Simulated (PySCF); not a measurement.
Donors bound to In(CH3)3. Gas-phase values, no solvent. One relaxed conformer stands for each flexible species; it need not be the lowest. Strings in code marks are SMILES.

The T1 excitation (TDA) from two functionals at the same geometries (B3LYP-D3(BJ)/def2-SVP), both in PySCF: PBE-D3(BJ)/def2-TZVP and ωB97X-D3(BJ)/def2-TZVP. Excitations are Tamm–Dancoff values on a coarser integration grid. The basis has no diffuse functions, so Rydberg states are missing or too high.

```json
[
 {"species": "adduct with NH3", "ωB97X-D3(BJ)/def2-TZVP (eV)": "5.81"},
 {"species": "free base O(CH3)2 (`COC`)", "ωB97X-D3(BJ)/def2-TZVP (eV)": "7.53"},
 {"species": "free base pyridine (`c1cccnc1`)", "ωB97X-D3(BJ)/def2-TZVP (eV)": "4.36"},
 {"species": "free base CH3OH (`CO`)", "ωB97X-D3(BJ)/def2-TZVP (eV)": "6.98"}
]
```

Question: What does PBE-D3(BJ)/def2-TZVP give for each?

Answer: 
- adduct with NH3: 4.28
- free base O(CH3)2 (`COC`): 6.23
- free base pyridine (`c1cccnc1`): 3.72
- free base CH3OH (`CO`): 6.15
Over these rows, drawn at random from the members with no instability flagged (it was tested for open shells, ions and some series alone), PBE minus ωB97X-D3(BJ): mean -1.08 eV, from -1.54 eV to -0.64 eV.
